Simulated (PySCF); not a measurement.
C3H7NO2.
InChI=1S/C3H7NO2/c1-3(2)4(5)6/h3H,1-2H3

Torsions of this conformer, `[CH3:1][CH:2]([CH3:3])[N+:4](=[O:5])[O-:6]`: C1–C2–N4–O5 -126°.

The closed-shell ground state was solved at several levels (PySCF, density fitting, gas phase, non-relativistic). Isolated species at its PBE0-D3(BJ)/def2-SVP geometry (one conformer only).

| level | basis functions | total energy (Eh) | HOMO (eV) | LUMO (eV) | gap (eV) | dipole (D) |
| --- | --- | --- | --- | --- | --- | --- |
| PBE0/6-311+G(2d,p) | 204 | -323.3887 | -8.60 | -1.71 | 6.89 | 3.86 |
| PBE0/6-31G | 68 | -323.1656 | -8.39 | -1.64 | 6.75 | 3.98 |
| PBE0/STO-3G | 37 | -319.0719 | -4.39 | 2.18 | 6.57 | 2.70 |
| PBE0/def2-SVP | 119 | -323.0486 | -8.36 | -1.43 | 6.93 | 3.68 |
| PBE0/6-31G* | 98 | -323.2813 | -8.21 | -1.24 | 6.97 | 3.65 |

(1) What might PBE0/def2-TZVP (228 basis functions) give for the same quantities?

(2) Over all these levels, which gives the widest orbital gap and which the narrowest?

(3) How much does the basis alone move the frontier levels among the 6 PBE0 rows (the withheld one included)?

(4) How far do the dipole and the HOMO energy spread over the levels?

## Answers

(1) Total energy -323.4170 Eh, HOMO -8.54 eV, LUMO -1.60 eV, gap 6.94 eV, dipole 3.75 D.

(2) PBE0/6-31G* has the widest, 6.97 eV, and PBE0/STO-3G the narrowest, 6.57 eV. From the narrowest to the widest the HOMO moves by -3.82 eV and the LUMO by -3.42 eV.

(3) The HOMO by 4.21 eV and the LUMO by 3.89 eV. By rising basis size (HOMO, LUMO in eV): STO-3G -4.39, 2.18; 6-31G -8.39, -1.64; 6-31G* -8.21, -1.24; def2-SVP -8.36, -1.43; 6-311+G(2d,p) -8.60, -1.71; def2-TZVP -8.54, -1.60.

(4) The dipole runs from 2.70 to 3.98 D (mean 3.60 D) and the HOMO from -8.60 to -4.39 eV.

Wall-clock times with 13 atoms in the input: PBE0/STO-3G NMR shielding, 3.1 s; PBE0/6-31G NMR shielding, 5.9 s; PBE0/6-31G* NMR shielding, 8 s; PBE0/def2-SVP NMR shielding, 9.7 s; PBE0/6-311+G(2d,p) NMR shielding, 21 s; PBE0/def2-TZVP NMR shielding, 26 s. They ran on one thread of Arm Neoverse V1. The times give a sense of scale, and aren't a controlled comparison. The hosts were shared with other jobs, which can slow a run.
